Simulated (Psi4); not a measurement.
Calculation: SAPT0/jun-cc-pVDZ, frozen core run with Psi4.

Psi4 input:

```
molecule {
0 1
F 0.46223909 -0.00000000 -0.00000000
H -0.46223909 0.00000000 0.00000000
--
0 1
F -2.33038477 0.02076485 -0.00700270
H -3.25451418 0.04485500 -0.01502745
units angstrom
symmetry c1
no_reorient
no_com
}
set basis jun-cc-pvdz
set scf_type df
set freeze_core true
energy('sapt0')
```

Part of the output:

```
    SAPT Results
  --------------------------------------------------------------------------------------------------------
    Electrostatics                 -8.45962804 [mEh]      -5.30849674 [kcal/mol]     -22.21075036 [kJ/mol]
      Elst10,r                     -8.45962804 [mEh]      -5.30849674 [kcal/mol]     -22.21075036 [kJ/mol]

    Exchange                        5.19624986 [mEh]       3.26069602 [kcal/mol]      13.64275214 [kJ/mol]
      Exch10                        5.19624986 [mEh]       3.26069602 [kcal/mol]      13.64275214 [kJ/mol]
      Exch10(S^2)                   5.18142040 [mEh]       3.25139039 [kcal/mol]      13.60381739 [kJ/mol]

    Induction                      -2.17143922 [mEh]      -1.36259868 [kcal/mol]      -5.70111289 [kJ/mol]
      Ind20,r                      -2.58342656 [mEh]      -1.62112464 [kcal/mol]      -6.78278551 [kJ/mol]
      Exch-Ind20,r                  1.11897364 [mEh]       0.70216656 [kcal/mol]       2.93786490 [kJ/mol]
      delta HF,r (2)               -0.70698630 [mEh]      -0.44364060 [kcal/mol]      -1.85619228 [kJ/mol]

    Dispersion                     -1.14373868 [mEh]      -0.71770686 [kcal/mol]      -3.00288549 [kJ/mol]
      Disp20                       -1.32286203 [mEh]      -0.83010846 [kcal/mol]      -3.47317379 [kJ/mol]
      Exch-Disp20                   0.17912336 [mEh]       0.11240160 [kcal/mol]       0.47028830 [kJ/mol]
      Disp20 (SS)                  -0.66143102 [mEh]      -0.41505423 [kcal/mol]      -1.73658690 [kJ/mol]
      Disp20 (OS)                  -0.66143102 [mEh]      -0.41505423 [kcal/mol]      -1.73658690 [kJ/mol]
      Exch-Disp20 (SS)              0.09246725 [mEh]       0.05802407 [kcal/mol]       0.24277272 [kJ/mol]
      Exch-Disp20 (OS)              0.08665611 [mEh]       0.05437753 [kcal/mol]       0.22751558 [kJ/mol]

  Total HF                         -5.43481740 [mEh]      -3.41039941 [kcal/mol]     -14.26911112 [kJ/mol]
  Total SAPT0                      -6.57855608 [mEh]      -4.12810626 [kcal/mol]     -17.27199661 [kJ/mol]
```
